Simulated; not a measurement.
# What a trial cell of GaOs₂ relaxes into

The calculation used DFT PBE, scalar-relativistic, plane waves, PAW. Cutoff 420 eV, Γ-centred k mesh, Gaussian smearing, no spin polarisation in the final step.

The start puts GaOs₂ on the AlB2 structure type (P6/mmm, No. 191), with Ga in place of Al, Os in place of B, at a guessed volume.

```
CELL_PARAMETERS angstrom
3.53894 0.00000 0.00000
-1.76947 3.06481 0.00000
0.00000 0.00000 3.82111
ATOMIC_POSITIONS crystal
Ga 0.00000 0.00000 0.00000
Os 0.33333 0.66667 0.50000
Os 0.66667 0.33333 0.50000
```

Cell and atoms relax at zero pressure; the relaxation can't lower the symmetry of the start. After a coarse first stage the cell is made exact in the group found at 0.06 Å.

The zero of energy is the elements' standard structures at the same level; no fitted shifts are applied.

Describe the relaxed structure.

It keeps P6/mmm (No. 191), but not the shape of the type it started on. Conventional cell: a = 4.359 Å, c = 2.755 Å. Ga is coordinated by 2 Ga at 2.76 Å and 12 Os at 2.87 Å; Os is coordinated by 3 Os at 2.52 Å, 2 Os at 2.76 Å and 6 Ga at 2.87 Å.

Space group P6/mmm (No. 191). a = 4.359 Å, b = 4.359 Å, c = 2.755 Å, α = 90.00°, β = 90.00°, γ = 120.00°
```json
{"atom": "Ga", "site": "1a", "symmetry": "6/mmm", "x": "0.0000", "y": "0.0000", "z": "0.0000"}
{"atom": "Os", "site": "2d", "symmetry": "-6m2", "x": "0.3333", "y": "0.6667", "z": "0.5000"}
```

What are its volume, energy, density and gap?

The volume per atom is 15.11 Å³. The density is 16.49 g/cm³, the energy over the elements is 0.52 eV/atom and the gap on the 12×12×16 mesh is 0 eV (a metal).

The final run used a 12×12×16 mesh on its 3-atom cell and 0.10 eV smearing. For metals, differences of a few meV/atom aren't resolved. Spin–orbit coupling is left out. 

Cost: 6 runs of about 12 core-minutes in all, on Arm Neoverse V2 (shared hosts).